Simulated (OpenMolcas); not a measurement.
# triplet AlH3O: a chain of runs

Wanted: the energy (ROHF/STO-3G), then a single-point energy (FCI/STO-3G) of triplet AlH3O. 

The calculation is run with OpenMolcas 26.06.

### 1 The molecule

The species is AlH3O (5 atoms), meant as a triplet with charge 0. SMILES of the parent species: `[H][Al]([H])[OH]`. Geometry: a GFN2-xTB relaxation, a rough one for these elements and not checked as a minimum. That shape belongs to the parent species and isn't relaxed for this state.

Bond lengths: Al1–O4 1.636 Å, Al1–H2 1.532 Å, Al1–H3 1.531 Å, O4–H5 0.949 Å. Angles: Al1–O4–H5 179.6°, H2–Al1–O4 120.0°, H3–Al1–O4 120.0°, H2–Al1–H3 120.0°.

### 2 The energy at ROHF/STO-3G (run 1)

step1.inp reads:

```
>>> EXPORT MOLCAS_PRINT=2

&GATEWAY
 BasLib = $CurrDir
 Coord
 5
 angstrom
 Al       0.271770       0.451120      -0.109270
 H        1.798980       0.417230      -0.221380
 H       -0.481020       1.769010      -0.311810
 O       -0.555450      -0.920030       0.226660
 H       -1.034280      -1.717330       0.415800
 Basis = STO-3G
 Group = NoSym

&SEWARD

&SCF
 UHF
 Spin = 3
 PrOrbitals = 1 1

&RASSCF
 FileOrb = $Project.UnaOrb
 Spin = 3
 Nactel = 2 0 0
 Inactive = 11
 Ras2 = 2
 OutOrbitals = Canonical
 OrbListing = Nothing
```

The basis set STO-3G is read from a file made from the Basis Set Exchange's data (not shown).

Started as:

```sh
$ export MOLCAS_MEM=1860
$ pymolcas step1.inp > step1.log
```

The program printed:

```text
--- Start Module: gateway ---
[...]
--- Stop Module: gateway /rc=_RC_ALL_IS_WELL_ ---
[...]
      Basis functions           17
[...]
--- Start Module: scf ---
[...]
       Convergence after  25 Iterations
[...]
::    Total SCF energy                               -314.3191492543
[...]
      Total spin, S                                     1.0065810459
[...]
--- Stop Module: scf /rc=_RC_ALL_IS_WELL_ ---
--- Start Module: rasscf ---
[...]
      Number of active orbitals                  2
[...]
      Spin quantum number                      1.0
[...]
      Active orbitals                            2
[...]
      Number of CSFs                             1
[...]
      Number of root(s) required                 1
[...]
      Convergence after 14 iterations
[...]
      printout of CI-coefficients larger than  0.05 for root  1
      energy=    -314.314842
      conf/sym  11     Coeff  Weight
             1  uu   1.00000 1.00000
      Natural orbitals and occupation numbers for root  1
      sym 1:   1.000000   1.000000
      ************************************************************************************************************************
      *                                                    Final results                                                     *
[...]
::    RASSCF root number  1 Total energy:   -314.31484207
[...]
      Total electronic charge=   24.000000
      Total            charge=   -0.000000
[...]
      Dipole Moment (debye):
      Origin of the operator (angstrom)=   -0.0275   -0.0450    0.0121
                   X= -3.2118E+00               Y= -5.3345E+00               Z=  1.2608E+00           Total=  6.3532E+00
      Quadrupole Moment (debye*angstrom):
[...]
--- Stop Module: rasscf /rc=_RC_ALL_IS_WELL_ ---
[...]
```

Wall time 2.3 s (1 thread of Arm Neoverse V2, shared host); peak memory 0.37 GiB.

### 3 The energy at FCI/STO-3G (run 2)

step2.input reads:

```
>>> EXPORT MOLCAS_PRINT=2

&gateway
 baslib
 $CurrDir
 coord
 5
 angstrom
 Al       0.271770       0.451120      -0.109270
 H        1.798980       0.417230      -0.221380
 H       -0.481020       1.769010      -0.311810
 O       -0.555450      -0.920030       0.226660
 H       -1.034280      -1.717330       0.415800
 basis
 STO-3G
 group
 NoSym

&seward

&rasscf
 fileorb
 $CurrDir/step1.RasOrb
 spin
 3
 nactel
 12 0 0
 inactive
 6
 ras2
 11
 ciroot
 3 3 1
 orblisting
 Nothing
 cionly
```

The basis set STO-3G is read from a file made from the Basis Set Exchange's data (not shown).

Started as:

```sh
$ export MOLCAS_MEM=1860
$ pymolcas step2.input > step2.log
```

The program printed:

```text
--- Start Module: gateway ---
[...]
--- Stop Module: gateway /rc=_RC_ALL_IS_WELL_ ---
--- Start Module: seward ---
[...]
      Basis functions           17
--- Stop Module: seward /rc=_RC_ALL_IS_WELL_ ---
--- Start Module: rasscf ---
[...]
      Number of active orbitals                 11
[...]
      Spin quantum number                      1.0
[...]
      Active orbitals                           11
[...]
      Number of CSFs                         98010
[...]
      Number of root(s) required                 3
[...]
      printout of CI-coefficients larger than  0.05 for root  1
      energy=    -314.392349
      conf/sym  11111111111     Coeff  Weight
             1  22222uu0000   0.95143 0.90521
             6  2222u2u0000   0.15369 0.02362
           102  222ud2u0u00  -0.05007 0.00251
           267  222u2udu000  -0.06831 0.00467
           270  222u2ud0u00  -0.07122 0.00507
           956  222uduuu00d  -0.05142 0.00264
[...]
      Natural orbitals and occupation numbers for root  1
      sym 1:   1.993836   1.976525   1.996346   1.957197   1.954807   1.012871   1.002419   0.022812   0.052928   0.008104
               0.022155
      Natural orbitals and occupation numbers for root  2
      sym 1:   1.994185   1.978711   1.006549   1.962202   1.965047   1.998609   0.993547   0.021776   0.053001   0.005624
               0.020749
      Natural orbitals and occupation numbers for root  3
      sym 1:   1.995934   1.976397   1.985273   1.962409   1.938089   1.040703   0.030749   0.962033   0.058554   0.021313
               0.028546
[...]
::    RASSCF root number  1 Total energy:   -314.39234860
::    RASSCF root number  2 Total energy:   -314.38019420
::    RASSCF root number  3 Total energy:   -314.36587091
[...]
      Total electronic charge=   24.000000
      Total            charge=   -0.000000
[...]
      Dipole Moment (debye):
      Origin of the operator (angstrom)=   -0.0275   -0.0450    0.0121
                   X= -9.3872E-01               Y= -1.5570E+00               Z=  4.0659E-01           Total=  1.8630E+00
      Quadrupole Moment (debye*angstrom):
[...]
--- Stop Module: rasscf /rc=_RC_ALL_IS_WELL_ ---
[...]
```

Run time: 13 s. Hardware: 1 thread of Arm Neoverse V2, shared host; peak memory 0.37 GiB.

The roots found:

```
excited state  energy (eV)
            1        0.331
            2        0.720
```

### 4 Outcome

| quantity | value |
| --- | --- |
| run 1, ROHF/STO-3G: total energy | -314.31484 Eh |
| run 1, ROHF/STO-3G: dipole moment | 6.35 D |
| run 2, FCI/STO-3G: total energy | -314.39235 Eh |
| run 2, FCI/STO-3G: lowest excitation energy within this active space | 0.33 eV |

In words: Mulliken charges (run 1, ROHF/STO-3G) run from -0.28 on H3 to +0.41 on Al1. Excitation energies in a minimal basis are rough.
